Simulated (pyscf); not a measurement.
This saddle point was located with ωB97X-D3(BJ)/def2-SVP in PySCF.

```xyz
10

N      0.1226    -0.9553     2.4104
Si     0.7552     0.2579     1.5070
H     -0.7267    -0.8085     2.9528
H      0.1596    -1.2178    -0.3199
H      0.7407     0.5664    -2.2770
H      2.2027     0.1614     1.1723
H      0.3548     1.7024     1.5578
N      0.0438    -0.2001    -0.2410
H      0.4516     0.2407    -1.2103
H     -0.9689    -0.0354    -0.2599
```
Charge 0, spin multiplicity 2.

Surface: doublet, charge 0. Lowest wavenumbers (cm⁻¹): 2351i, 99, 174, 277, 403.

### Question
Which two sides does it connect, and which bonds change?

### Answer
HN=SiH₂ + ammonia (NH₃) + H atom (H•) ⇌ •HN–SiH₂–NH₂ + hydrogen (H₂), read from left to right a hydrogen abstraction, in which the H atom takes a hydrogen from ammonia bound to silicon: H–N broken and N–Si, H–H formed. At ωB97M-D3(BJ)/def2-TZVP it lies -12.4 kcal/mol from the left side and +47.0 kcal/mol from the right (each side as separated species at their lowest minima found). On the reactant side the descent ends in an adduct with a N–Si contact, 22.7 kcal/mol under the separated species and 9.2 kcal/mol under the saddle at ωB97X-D3(BJ)/def2-TZVP. At ωB97M-D3(BJ) the saddle lies under the separated reactants, which points to a path from their complex (located at ωB97X-D3(BJ) alone). What is counted as formed (N–Si) is already present as a longer contact in the reactant adduct; forming that adduct is a step of its own. HN=SiH₂ lies 18.2 kcal/mol over its isomer H₂N–SiH: [singlet] (electronic energy, ωB97M-D3(BJ)/def2-TZVP). •HN–SiH₂–NH₂ lies 18.4 kcal/mol over its isomer H₂N–SiH•–NH₂ (electronic energy, ωB97M-D3(BJ)/def2-TZVP). This is the saddle that the search found; another between the same sides may lie lower.
